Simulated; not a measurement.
# Relaxing TiBe3

Level of theory: DFT PBE, scalar-relativistic, plane waves, PAW. Cutoff 420 eV, Γ-centred k mesh, Gaussian smearing, no spin polarisation in the final step.

TiBe3 was placed on the Li3N structure type (P6/mmm, No. 191), with Ti in place of N, Be in place of Li, at a guessed volume.

```yaml
crystal:
  lattice:
    - [3.58205, 0.00000, 0.00000]
    - [-1.79102, 3.10214, 0.00000]
    - [0.00000, 0.00000, 3.78048]
  atoms:
    - { symbol: Ti, position: [0.00000, 0.00000, 0.00000] }
    - { symbol: Be, position: [0.00000, 0.00000, 0.50000] }
    - { symbol: Be, position: [0.33333, 0.66667, 0.00000] }
    - { symbol: Be, position: [0.66667, 0.33333, 0.00000] }
```

Steps on the 6×6×4 mesh (4 atoms). 11 of 11 steps are shown, and the free energy counts from the last. Trial steps that were taken back and renewals of the plane-wave basis can be among the rows.

```tsv
step	ΔF (meV/atom)	V (Å³/atom)	P (GPa)
1	987.2	10.50	57.52
2	608.1	11.72	38.78
3	352.4	12.92	25.36
4	180.7	14.20	15.05
5	84.4	15.49	6.83
6	51.5	16.67	0.72
7	50.6	16.81	0.03
8	12.4	16.81	2.98
9	1.8	17.48	0.88
10	0.1	17.82	0.01
11	0.0	17.82	0.00
```

A final relaxation ran on a 12×12×10 mesh. The relaxed crystal, P6/mmm (No. 191):

```cif
data_structure
_symmetry_space_group_name_H-M 'P6/mmm'
_symmetry_Int_Tables_number 191
_cell_length_a 4.0808
_cell_length_b 4.0808
_cell_length_c 4.9438
_cell_angle_alpha 90.000
_cell_angle_beta 90.000
_cell_angle_gamma 120.000
_cell_volume 71.30
loop_
_atom_site_label
_atom_site_type_symbol
_atom_site_symmetry_multiplicity
_atom_site_Wyckoff_symbol
_atom_site_fract_x
_atom_site_fract_y
_atom_site_fract_z
_atom_site_occupancy
Ti1 Ti 1 a 0.00000 0.00000 0.00000 1
Be1 Be 1 b 0.00000 0.00000 0.50000 1
Be2 Be 2 c 0.33333 0.66667 0.00000 1
```

```
Volume per atom          : 17.82 Å³
Density                  : 1.74 g/cm³
Energy over the elements : 1.22 eV/atom
Gap on the 12×12×10 mesh : 0 eV (a metal)
```

Formation energies are uncorrected and refer to the elements' standard structures at the same level.

The final run used a 12×12×10 mesh on its 4-atom cell and 0.10 eV smearing. The k mesh leaves about 4 meV/atom of noise in metals.

A later test with randomly moved atoms lowered the energy by 1181 meV/atom on a coarse mesh, so it isn't stable against such moves and is likely a saddle point held by symmetry.

Cost: 6 runs of about 11 core-minutes in all, on Arm Neoverse V2 (shared hosts).